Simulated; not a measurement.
**Molecular dynamics of C2H2F3N**

Input file:

```yaml
crystal:
  periodic: [false, false, false]
  atoms:
    - { symbol: C, position_ang: [0.149089, 0.166505, -1.944139] }
    - { symbol: "N", position_ang: [-0.992606, -0.226967, -1.85366] }
    - { symbol: H, position_ang: [1.159523, 0.527019, -2.178888] }
    - { symbol: F, position_ang: [0.923876, 0.289094, 0.281914] }
    - { symbol: C, position_ang: [-0.121966, -0.112363, 1.172423] }
    - { symbol: F, position_ang: [0.339278, -1.210424, 1.931769] }
    - { symbol: F, position_ang: [-0.406119, 0.967233, 2.037708] }
    - { symbol: H, position_ang: [-1.050976, -0.400096, 0.552874] }
magnetization:
  spin_polarized: true
basis:
  gaussian: { orbitals: STO-3G }
hamiltonian:
  xc: revpbe
  dispersion: d4
md:
  timestep: 0.25
  n_steps: 400
  ensemble: nvt_langevin
  temperature: 2000.0
  initial_velocities: maxwell_boltzmann
  seed: 953086
  friction: 0.02
```

Launched with:

```bash
$ dft run input.yaml --threads 1 --pin off --max-ram 2048MiB --backend cpu --events-out ev --progress --plain --runs-dir out
```

It starts from a relaxed structure.

Output, in part (step lines, the closing report, with atoms numbered from 0):

```
md step     0: t =     0.00 fs  T =  1750.0 K  F+E_penalty+E_count = -11579.44166470 eV  E_kin = 1.809640 eV  (27 SCF iters)
[... lines left out ...]
Total energy: -11578.49726140 eV, -425.5019261689 hartree
Atom 0 at    -0.236777     0.085400    -1.857312 Å, force    -2.562619    -2.795120     2.364172 eV/Å
Atom 1 at    -0.858131    -0.964092    -1.545058 Å, force     2.161476     2.889084    -1.707511 eV/Å
Atom 2 at     0.037811     1.092441    -1.453493 Å, force     0.366207    -0.252307    -0.631766 eV/Å
Atom 3 at    -0.034216     1.001837     0.639793 Å, force    -0.092808    -0.797605     1.128235 eV/Å
Atom 4 at     0.113979    -0.271904     1.410933 Å, force     2.569887     2.566582    -3.083553 eV/Å
Atom 5 at     1.495431    -0.219334     1.844739 Å, force    -0.758450    -0.776022    -0.821978 eV/Å
Atom 6 at    -0.613337    -0.313537     2.518302 Å, force    -2.395825     0.214043     3.005363 eV/Å
Atom 7 at    -0.279280    -1.023896     0.657134 Å, force     0.712132    -1.048655    -0.252962 eV/Å
Dipole moment:     0.090525     0.228174     0.110360 e Å
```

The steps, from the saved trajectory:

| time (fs) | T (K) | potential energy less start (eV) |
| --- | --- | --- |
| 0.0 | 1750 | 0.000 |
| 3.2 | 1119 | 0.287 |
| 6.5 | 1221 | 0.359 |
| 9.8 | 1604 | 0.406 |
| 13.0 | 1535 | 0.378 |
| 16.2 | 1621 | 0.358 |
| 19.5 | 1087 | 0.573 |
| 22.8 | 1226 | 0.676 |
| 26.0 | 1799 | 0.603 |
| 29.2 | 2530 | 0.536 |
| 32.5 | 2101 | 0.651 |
| 35.8 | 2259 | 0.852 |
| 39.0 | 2173 | 1.057 |
| 42.2 | 2149 | 1.006 |
| 45.5 | 2231 | 1.101 |
| 48.8 | 2714 | 1.406 |
| 52.0 | 2402 | 1.300 |
| 55.2 | 2968 | 0.719 |
| 58.5 | 2359 | 0.917 |
| 61.8 | 2222 | 1.229 |
| 65.0 | 1909 | 1.470 |
| 68.2 | 1790 | 1.370 |
| 71.5 | 2377 | 1.126 |
| 74.8 | 2167 | 1.099 |
| 78.0 | 1806 | 1.114 |
| 81.2 | 1158 | 1.339 |
| 84.5 | 2075 | 0.863 |
| 87.8 | 2507 | 0.786 |
| 91.0 | 2449 | 1.074 |
| 94.2 | 1864 | 1.134 |
| 97.5 | 1411 | 1.309 |

The run went to its last step. A run of 0.1 ps of so small a system gives no equilibrium averages. Limits of this set-up: minimal basis.

The same pairs are bonded in the first frame and the last. Pairs count as bonded within 1.25 times the sum of covalent radii (0.12 Å more for H–H).

Last frame:

```xyz
8
Properties=species:S:1:pos:R:3
C -0.237 0.085 -1.857
N -0.858 -0.964 -1.545
H 0.038 1.092 -1.454
F -0.034 1.002 0.640
C 0.114 -0.272 1.411
F 1.495 -0.219 1.845
F -0.613 -0.314 2.518
H -0.279 -1.024 0.657
```

The run took 25 min on 1 thread of Arm Neoverse N1 (shared host), peak memory 0.11 GiB.
